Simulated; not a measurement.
Relative stability

Two relaxed structures of C₂H₄OS, singlet (PBE0-D4/def2-TZVP; forces vanish, vibrations not checked).

A:

C1  (0.124, 0.994, -0.125)
C2  (-0.103, -0.480, -0.300)
O3  (-0.303, -1.017, -1.350)
S4  (-0.043, -1.376, 1.251)
H5  (1.100, 1.171, 0.333)
H6  (-0.634, 1.414, 0.541)
H7  (0.075, 1.481, -1.097)
H8  (-0.278, -2.568, 0.680)
(Å)

B:

C1  (0.066, -0.684, -0.243)
C2  (-0.514, -1.716, -0.053)
O3  (-1.189, -2.802, 0.197)
S4  (1.128, 3.005, -0.094)
H5  (-0.200, 3.090, -0.271)
H6  (0.989, 2.685, 1.202)
H7  (0.579, 0.235, -0.408)
H8  (-0.818, -3.543, -0.295)
(Å)

Program: an electronic-structure code. Basis: def2-TZVPP. Cores are frozen in the correlated methods. B3LYP uses VWN-RPA correlation.

(1) Which structure is lower at CCSD(T), and by how much? (To be estimated.)

The T1 diagnostic stays at or below 0.016.

## Answers

(1) By the calculation: A, by 62.19 kcal/mol (electronic energy, against the other). By their contacts, A is C₂H₄OS (CC(=O)S) and B is a complex of C₂H₂O (C#CO) + H₂S.

All methods give the same order:

| method | E(B) − E(A) (kcal/mol) |
| --- | --- |
| PBE-D4 | 68.07 |
| r2SCAN-D4 | 69.27 |
| PBE0-D4 | 68.08 |
| B3LYP-D4 | 64.01 |
| wB97M-V | 63.61 |
| HF | 58.81 |
| MP2 | 62.91 |
| CCSD | 61.06 |
| CCSD(T) | 62.19 |

For scale, one of the runs: CCSD(T)/def2-TZVPP, 191 basis functions, launched by `dft run in.yaml --threads 2 --pin off --events-out ev --progress --plain --max-ram 4352MiB`. Time: 72 s of wall clock on 2 CPU threads of an Arm Neoverse V1; the host was shared. Peak host memory: 2.1 GiB.
